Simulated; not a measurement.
Born–Oppenheimer molecular dynamics of ClH4NSi (7 atoms, charge 0, multiplicity 1). It starts from a relaxed structure.

Theory: RKS PBE0-D4/def2-SVPD.

```
ensemble        : NVT, Langevin thermostat
time step       : 0.5 fs
steps asked     : 100
set temperature : 400 K
friction        : 0.01 /fs
seed            : 521962
```

First frame:

```xyz
7
Properties=species:S:1:pos:R:3
Si -0.054 -0.027 -0.034
Cl 0.348 -0.171 2.022
H 1.270 0.127 -0.685
H -0.941 1.154 -0.181
N -0.842 -1.394 -0.709
H -1.825 -1.565 -0.544
H -0.339 -2.254 -0.882
```

Question: What does the run give?

Answer: The run went to its last step.

```yaml
steps_done: 100
time_covered: 50 fs
mean_temperature_over_the_second_half: 288 K
spread_of_the_potential_energy_over_the_second_half: 6.7 meV per atom
mean_potential_energy_of_the_second_half_above_the_start: 29.5 meV per atom
```

The mean temperature of the second half is 28 % below the set value. A run of 0.05 ps of so small a system gives no equilibrium averages.

Question: What happens to the structure?

Answer: The same pairs are bonded in the first frame and the last. Pairs count as bonded within 1.25 times the sum of covalent radii (0.12 Å more for H–H). The details hang on the random start.

Question: How do temperature and energy run in time?

Answer: 
```tsv
time (fs)	T (K)	potential energy less start (eV)
0	343	0.000
1.5	268	0.057
3	205	0.121
4.5	203	0.112
6	215	0.136
7.5	178	0.168
9	266	0.131
10.5	167	0.214
12	90	0.292
13.5	177	0.217
15	229	0.176
16.5	138	0.264
18	193	0.215
19.5	217	0.207
21	187	0.240
22.5	269	0.173
24	274	0.148
25.5	142	0.272
27	195	0.222
28.5	253	0.162
30	245	0.206
31.5	291	0.189
33	345	0.158
34.5	269	0.249
36	316	0.194
37.5	327	0.173
39	258	0.274
40.5	253	0.251
42	403	0.123
43.5	394	0.141
45	345	0.202
46.5	342	0.182
48	264	0.254
49.5	232	0.274
```

Run time: 4.7 min on 2 threads of Intel(R) Xeon(R) Platinum 8259CL CPU @ 2.50GHz (Skylake/Cascade Lake) (shared host), peak memory 0.22 GiB.
